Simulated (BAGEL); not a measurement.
# BH2Cl (SMILES BCl) at NEVPT2(12,10)/def2-TZVP (density fitting with cc-pvqz-jkfit)

What is the vertical ionisation energy of BH2Cl at NEVPT2(12,10)/def2-TZVP (density fitting with cc-pvqz-jkfit)? 

The calculation is run with BAGEL 1.2.2.

4 further runs of the same task are left out: 4 set aside as unsound or not needed.

## Step 1: The structure to begin with

BH2Cl has 4 atoms, charge 0, and is taken as a singlet. As SMILES, `BCl`. The shape is that of a PBE0-D4/def2-TZVP optimisation.

Bond lengths: B1–Cl2 1.733 Å, B1–H3 1.190 Å, B1–H4 1.190 Å. Angles: Cl2–B1–H3 118.1°, Cl2–B1–H4 118.1°, H3–B1–H4 123.7°.

## Step 2: The energy at NEVPT2(12,10)/def2-TZVP (density fitting with cc-pvqz-jkfit)

File input.json:

```json
{ "bagel" : [

{
  "title" : "molecule",
  "basis" : "def2-tzvp.json",
  "df_basis" : "cc-pvqz-jkfit",
  "angstrom" : "true",
  "geometry" : [
    { "atom" : "B", "xyz" : [   -0.116700,    0.021700,   -0.075300 ] },
    { "atom" : "Cl", "xyz" : [    1.365000,   -0.395300,    0.721200 ] },
    { "atom" : "H", "xyz" : [   -1.106200,   -0.559500,    0.240400 ] },
    { "atom" : "H", "xyz" : [   -0.086600,    0.872800,   -0.906600 ] }
  ]
},
{ "title" : "hf" },
{ "title" : "nevpt2", "nstate" : 1, "nact" : 10, "nclosed" : 6, "maxiter" : 200, "natocc" : "true", "ncore" : 6 },
{ "title" : "print", "file" : "orbitals.molden", "orbitals" : "true" }

]}
```

The basis set def2-TZVP is read from a file made from the Basis Set Exchange's data (not shown).

Command:

```sh
BAGEL_NUM_THREADS=1 BAGEL input.json > input.out
```

The program printed:

```text
* using 1 threads per process

  ===============================================================
  ===============================================================

  *** Geometry ***

  { "atom" : "B", "xyz" : [     -0.220531,      0.041007,     -0.142296 ] },
  { "atom" : "Cl", "xyz" : [      2.579476,     -0.747009,      1.362870 ] },
  { "atom" : "H", "xyz" : [     -2.090415,     -1.057302,      0.454290 ] },
  { "atom" : "H", "xyz" : [     -0.163650,      1.649353,     -1.713226 ] },

  Number of auxiliary basis functions:      356

  Since a DF basis is specified, we compute 2- and 3-index integrals:
    o Being stored without compression. Storage requirement is 0.018 GB

  Number of basis functions:       80
  Number of electrons      :       24

    * METHOD: MOLECULE                             0.22

  *** RHF ***

  === Nuclear Repulsion ===
    37.7830159821

      * DIIS with orbital gradients will be used.

  === RHF iteration (def2-tzvp.json) ===
      0       -485.34885557          0.01144341           0.03
      1       -485.38444792          0.00439247           0.02
      2       -485.38939448          0.00129958           0.02
      3       -485.38997223          0.00017425           0.03
      4       -485.38998694          0.00006875           0.03
      5       -485.38998992          0.00001639           0.02
      6       -485.38999010          0.00000448           0.03
      7       -485.38999011          0.00000106           0.04
      8       -485.38999011          0.00000030           0.03
      9       -485.38999011          0.00000006           0.03
     10       -485.38999011          0.00000002           0.03
     11       -485.38999011          0.00000001           0.03
    * SCF iteration converged.

    * Permanent dipole moment:
           (    0.296106,    -0.083377,     0.159224) a.u.

    * METHOD: HF                                   0.45

    * freezing 6 orbitals
  ---------------------------
      CASSCF calculation
  ---------------------------

    * nstate   :      1
    * nclosed  :      6
    * nact     :     10
    * nvirt    :     64
  === CASSCF iteration (def2-tzvp.json) ===

    * Using the second-order algorithm

      0  0      -485.39421346     5.72e-04      0.79

      1  0      -485.41276872     1.91e-03      1.08

      2  0      -485.43476496     1.23e-03      1.13

      3  0      -485.44327497     6.45e-04      1.15

      4  0      -485.44987705     7.30e-04      1.12

[... 79 lines of this table left out ...]

     45  0      -485.46540233     1.03e-08      1.31

     46  0      -485.46540233     8.86e-09      1.35

    * Second-order optimization converged. *

     guess   0:   closed 111111....           open ..........

  === FCI iteration ===

      0  0      -485.38912407     1.78e-03      0.07
      1  0      -485.46000054     5.73e-04      0.07
      2  0      -485.46514978     1.35e-04      0.07
      3  0      -485.46538956     2.97e-05      0.07
      4  0      -485.46540122     8.61e-06      0.07
      5  0      -485.46540222     2.79e-06      0.07
      6  0      -485.46540232     7.58e-07      0.07
      7  0      -485.46540233     1.77e-07      0.07
      8  0      -485.46540233     4.50e-08      0.07
      9  0      -485.46540233     1.10e-08      0.08
     10  0      -485.46540233     3.43e-09      0.07
     11  0      -485.46540233     8.74e-10      0.07
     12  0      -485.46540233     2.26e-10      0.07
     13  0 *    -485.46540233     6.41e-11      0.07

     * ci vector, state   0, <S^2> = -0.0000
       222222....    -0.9787567816
       22222.2...     0.0651091624
       2222.2.2..     0.0559315394

  === DF-NEVPT2 calculation ===

    * 3-index integral transformation done
    * assembly done

      NEVPT2 correlation energy:   -0.1935490716      0.20

          (+0)      0.0000000000
          (+0)'     0.0000000000
          (+1)      0.0000000000
          (+1)'     0.0000000000
          (+2)      0.0000000000
          (-1)      0.0000000000
          (-1)'    -0.0624057655
          (-2)     -0.1311433062

      NEVPT2 total energy:       -485.6589514015

    * METHOD: NEVPT2                             223.91

    * METHOD: PRINT                                0.01

  ===============================================================
```

Wall time 3.8 min (1 thread of Intel Xeon 6975P-C (Granite Rapids), shared host); peak memory 4.2 GiB.

## Step 3: The doublet cation at the same level

File nevpt2.json:

```json
{ "bagel" : [

{
  "title" : "molecule",
  "basis" : "def2-tzvp.json",
  "df_basis" : "cc-pvqz-jkfit",
  "angstrom" : true,
  "geometry" : [
    { "atom" : "B", "xyz" : [      -0.116700,       0.021700,      -0.075300 ] },
    { "atom" : "Cl", "xyz" : [       1.365000,      -0.395300,       0.721200 ] },
    { "atom" : "H", "xyz" : [      -1.106200,      -0.559500,       0.240400 ] },
    { "atom" : "H", "xyz" : [      -0.086600,       0.872800,      -0.906600 ] }
  ]
},

{ "title" : "hf", "charge" : 2 },

{ "title" : "casscf", "nstate" : 1, "nact" : 10, "nclosed" : 6, "charge" : 1, "nspin" : 1, "maxiter" : 200, "natocc" : true },

{
  "title" : "nevpt2",
  "nstate" : 1,
  "nact" : 10,
  "nclosed" : 6,
  "charge" : 1,
  "nspin" : 1,
  "maxiter" : 200,
  "natocc" : true,
  "ncore" : 6
},

{ "title" : "print", "file" : "orbitals.molden", "orbitals" : true }

]}
```

The basis set def2-TZVP is read from a file made from the Basis Set Exchange's data (not shown).

Command:

```sh
BAGEL_NUM_THREADS=1 BAGEL nevpt2.json > nevpt2.out
```

The program printed:

```text
* using 1 threads per process

  ===============================================================
  ===============================================================

  *** Geometry ***

  { "atom" : "B", "xyz" : [     -0.220531,      0.041007,     -0.142296 ] },
  { "atom" : "Cl", "xyz" : [      2.579476,     -0.747009,      1.362870 ] },
  { "atom" : "H", "xyz" : [     -2.090415,     -1.057302,      0.454290 ] },
  { "atom" : "H", "xyz" : [     -0.163650,      1.649353,     -1.713226 ] },

  Number of auxiliary basis functions:      356

  Since a DF basis is specified, we compute 2- and 3-index integrals:
    o Being stored without compression. Storage requirement is 0.018 GB

  Number of basis functions:       80
  Number of electrons      :       24

    * METHOD: MOLECULE                             0.11

  *** RHF ***

  === Nuclear Repulsion ===
    37.7830159821

      * DIIS with orbital gradients will be used.

  === RHF iteration (def2-tzvp.json) ===
      0       -484.03625142          0.02198394           0.03
      1       -484.12377947          0.01904189           0.03
      2       -484.21074685          0.00337529           0.02
      3       -484.21804868          0.00182619           0.02
      4       -484.22036742          0.00089631           0.03
      5       -484.22120159          0.00021319           0.02
[... 6 lines of this table left out ...]
     12       -484.22123506          0.00000001           0.03
     13       -484.22123506          0.00000000           0.02
    * SCF iteration converged.

    * Permanent dipole moment:
           (    1.354215,    -0.380988,     0.727838) a.u.

    * METHOD: HF                                   0.45

  ---------------------------
      CASSCF calculation
  ---------------------------

    * nstate   :      1
    * nclosed  :      6
    * nact     :     10
    * nvirt    :     64
  === CASSCF iteration (def2-tzvp.json) ===

    * Using the second-order algorithm

      0  0      -485.00185957     1.11e-02      1.30

      1  0      -485.03207660     1.48e-03      1.60

      2  0      -485.04826056     9.73e-04      1.82

[... 57 lines of this table left out ...]

     32  0      -485.07322912     9.85e-09      1.53

    * Second-order optimization converged. *

     guess   0:   closed 11111.....           open .....1....

  === FCI iteration ===

      0  0      -484.98906729     1.70e-03      0.08
      1  0      -485.06779791     5.04e-04      0.08
      2  0      -485.07264882     1.61e-04      0.06
      3  0      -485.07315238     5.14e-05      0.08
      4  0      -485.07321888     1.78e-05      0.08
      5  0      -485.07322743     6.82e-06      0.09
[... 8 lines of this table left out ...]
     14  0      -485.07322912     1.41e-10      0.08
     15  0 *    -485.07322912     6.30e-11      0.08

     * ci vector, state   0, <S^2> = 0.7500
       22222a....    -0.9761997203
       2222.a2...    -0.0667543815
       222.2a.2..    -0.0545571456

    * METHOD: CASSCF                              54.74

    * freezing 6 orbitals

  === DF-NEVPT2 calculation ===

    * 3-index integral transformation done
    * assembly done

      NEVPT2 correlation energy:   -0.1680109956      0.18

          (+0)      0.0000000000
          (+0)'     0.0000000000
          (+1)      0.0000000000
          (+1)'     0.0000000000
          (+2)      0.0000000000
          (-1)      0.0000000000
          (-1)'    -0.0682304722
          (-2)     -0.0997805234

      NEVPT2 total energy:       -485.2412401162

    * METHOD: NEVPT2                             157.84

    * METHOD: PRINT                                0.01

  ===============================================================
```

Wall time 3.6 min (1 thread of Intel Xeon 6975P-C (Granite Rapids), shared host); peak memory 4.6 GiB.

## Step 4: Results

At NEVPT2(12,10)/def2-TZVP (density fitting with cc-pvqz-jkfit), 6 core orbitals frozen:

| quantity | value |
| --- | --- |
| singlet BH2Cl: total energy | -485.65895 Eh |
| doublet cation: total energy | -485.24124 Eh |
| vertical ionisation energy (to the doublet cation) | 11.367 eV |

What this shows: Removing an electron at fixed nuclei costs 11.37 eV (1097 kJ/mol).
